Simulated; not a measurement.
Input (PBE0/def2-TZVPD):

Input:
```yaml
crystal:
  periodic: [false, false, false]
  atoms:
    - {symbol: S, position_ang: [-0.00044994, -0.00182759, 0.34310573]}
    - {symbol: O, position_ang: [0.01517627, 1.33594181, -0.33598011]}
    - {symbol: O, position_ang: [-0.01427640, -1.33228663, -0.35023134]}
basis:
  gaussian:
    orbitals: def2-TZVPD
hamiltonian:
  xc: {name: PBE0}
total_charge: 1
magnetization: {spin_polarized: true, initial_magnetization: 3}
```

End of the output:

```
integrals: 0.04 GiB planned
683 factors; their error is unknown
mean field: 0.48 GiB planned
mean field evaluation 1: about -14898.8820 eV, gradient 5.0e1 eV
mean field evaluation 2: about -14878.0597 eV, gradient 8.9e1 eV
mean field evaluation 4: about -14907.4220 eV, gradient 2.8e0 eV
mean field evaluation 8: about -14907.4769 eV, gradient 1.4e-1 eV
mean field evaluation 16: about -14907.5215 eV, gradient 1.8e-4 eV
mean field evaluation 32: about -14907.5142 eV, gradient 9.8e-1 eV
mean field -14907.52150496 eV, -547.8413106265 hartree, gradient 8.8e-6 eV, S^2 3.775007; 3 other end points of the search recorded, 0 dependent functions left out
reference -14907.52153027 eV, -547.8413115564 hartree; 17, 14 occupied and 109, 112 virtual orbitals, 683 factors
Total energy: -14907.52153027 eV, -547.8413115564 hartree
```

This state (charge 1, quartet) is run at the relaxed geometry of the species with charge 0 and multiplicity 3.
